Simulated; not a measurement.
# C4H7ClF (charge +1): ranking of conformers

Wanted for C4H7ClF (charge +1): a ranking of conformers. SMILES: C[C+](C)C(F)Cl.

Computed with an electronic-structure code, driven from Python. Level of theory: MP2/cc-pVDZ.

### Step 1. The system

The script builds its own geometries from the SMILES C[C+](C)C(F)Cl.

No structure file is read: the coordinates are typed or built in the script.

### Step 2. The script

Input file conformers_c4h7clf.py:

```python
"""Rank force-field conformers of C4H7ClF(+) by single points."""

import dft as az
from rdkit import Chem
from rdkit.Chem import AllChem

config = {
    "basis_set": "cc-pVDZ",
    "level": "mp2",
    "charge": 1,
}

rd = Chem.AddHs(Chem.MolFromSmiles("C[C+](C)C(F)Cl"))
ids = list(AllChem.EmbedMultipleConfs(rd, numConfs=20, randomSeed=93, pruneRmsThresh=0.4))
field = [energy for _, energy in AllChem.MMFFOptimizeMoleculeConfs(rd)]
distinct = {round(e, 2): i for i, e in zip(ids, field)}
chosen = sorted(distinct.items())[:4]
found = []
for force_field, index in chosen:
    system = az.Crystal.molecule()
    for atom, xyz in zip(rd.GetAtoms(), rd.GetConformer(index).GetPositions()):
        system = system.atom(atom.GetSymbol(), xyz.round(5).tolist())
    calc = system.calculation()
    calc = calc.basis(gaussian=config["basis_set"]).correlation(config["level"])
    calc = calc.charge(config["charge"])
    found.append(calc.run(threads=1, pin="off").report["free_energy_ev"])
print("conformer   MMFF (kcal/mol)   this level (eV)")
for (force_field, index), e in zip(chosen, found):
    print(f"{index:9d} {force_field - chosen[0][0]:17.2f} {(e - min(found)):17.3f}")
```

### Step 3. What the engine is handed

The engine receives this input (first run):

```yaml
crystal:
  periodic: [false, false, false]
  atoms:
    - { symbol: C, position_ang: [-0.71911, 0.9162, 0.95983] }
    - { symbol: C, position_ang: [-0.01614, 0.15245, -0.11117] }
    - { symbol: C, position_ang: [-0.80522, -0.76523, -0.98365] }
    - { symbol: C, position_ang: [1.46571, 0.00346, -0.04661] }
    - { symbol: F, position_ang: [1.97264, -0.3081, -1.26953] }
    - { symbol: Cl, position_ang: [1.90694, -1.27585, 1.09992] }
    - { symbol: H, position_ang: [-0.93443, 0.26799, 1.8145] }
    - { symbol: H, position_ang: [-1.66375, 1.32525, 0.58829] }
    - { symbol: H, position_ang: [-0.11067, 1.75716, 1.30653] }
    - { symbol: H, position_ang: [-0.29291, -0.94572, -1.93334] }
    - { symbol: H, position_ang: [-1.78359, -0.3338, -1.21721] }
    - { symbol: H, position_ang: [-0.96266, -1.7262, -0.4849] }
    - { symbol: H, position_ang: [1.94318, 0.9324, 0.27734] }
basis:
  gaussian:
    orbitals: cc-pVDZ
total_charge: 1.0
correlation:
  method: mp2
```

### Step 4. Launch

Run with:

```bash
$ python conformers_c4h7clf.py
```

Standard output:

```text
conformer   MMFF (kcal/mol)   this level (eV)
        4              0.00             0.084
        5              0.01             0.000
```

Run time: 8.4 s. Hardware: 1 thread of Intel Xeon Platinum 8488C (Sapphire Rapids), shared host; peak memory 0.37 GiB.

### Step 5. What changed from run to run

The engine's inputs for the other runs:

Run 2, against run 1:

```diff
@@ -4,13 +4,13 @@
-    - { symbol: C, position_ang: [-0.71911, 0.9162, 0.95983] }
-    - { symbol: C, position_ang: [-0.01614, 0.15245, -0.11117] }
-    - { symbol: C, position_ang: [-0.80522, -0.76523, -0.98365] }
-    - { symbol: C, position_ang: [1.46571, 0.00346, -0.04661] }
-    - { symbol: F, position_ang: [1.97264, -0.3081, -1.26953] }
-    - { symbol: Cl, position_ang: [1.90694, -1.27585, 1.09992] }
-    - { symbol: H, position_ang: [-0.93443, 0.26799, 1.8145] }
-    - { symbol: H, position_ang: [-1.66375, 1.32525, 0.58829] }
-    - { symbol: H, position_ang: [-0.11067, 1.75716, 1.30653] }
-    - { symbol: H, position_ang: [-0.29291, -0.94572, -1.93334] }
-    - { symbol: H, position_ang: [-1.78359, -0.3338, -1.21721] }
-    - { symbol: H, position_ang: [-0.96266, -1.7262, -0.4849] }
-    - { symbol: H, position_ang: [1.94318, 0.9324, 0.27734] }
+    - { symbol: C, position_ang: [-0.34157, 1.27505, 0.74302] }
+    - { symbol: C, position_ang: [-0.00588, 0.06839, -0.06361] }
+    - { symbol: C, position_ang: [-1.10165, -0.74309, -0.6654] }
+    - { symbol: C, position_ang: [1.36585, -0.50546, 0.01892] }
+    - { symbol: F, position_ang: [1.325, -1.8646, -0.00701] }
+    - { symbol: Cl, position_ang: [2.33154, 0.06876, -1.35229] }
+    - { symbol: H, position_ang: [-0.6149, 0.98687, 1.7624] }
+    - { symbol: H, position_ang: [0.50934, 1.96161, 0.79247] }
+    - { symbol: H, position_ang: [-1.17977, 1.82113, 0.29951] }
+    - { symbol: H, position_ang: [-0.73978, -1.3097, -1.529] }
+    - { symbol: H, position_ang: [-1.91822, -0.10214, -1.01172] }
+    - { symbol: H, position_ang: [-1.50158, -1.44713, 0.07033] }
+    - { symbol: H, position_ang: [1.87161, -0.20969, 0.94239] }
```

Lines on the test bed's own set-up are left out of the output.

### Step 6. What each run gave

From the records of these 2 runs:

```csv
run,energy from run 2 (eV),iterations in all,CPU time (s)
1,0.0844,14,3.5
2,0.0000,14,4.2
```

### Step 7. Outcome

```
        quantity     value
   runs compared         2
          lowest     run 2
next above it by  0.084 eV
```

**Reading.** The structures are force-field minima, not relaxed at this level. Of those tried, run 2 is lowest; run 1 lies 0.084 eV above it. The conformers keep their force-field geometries.
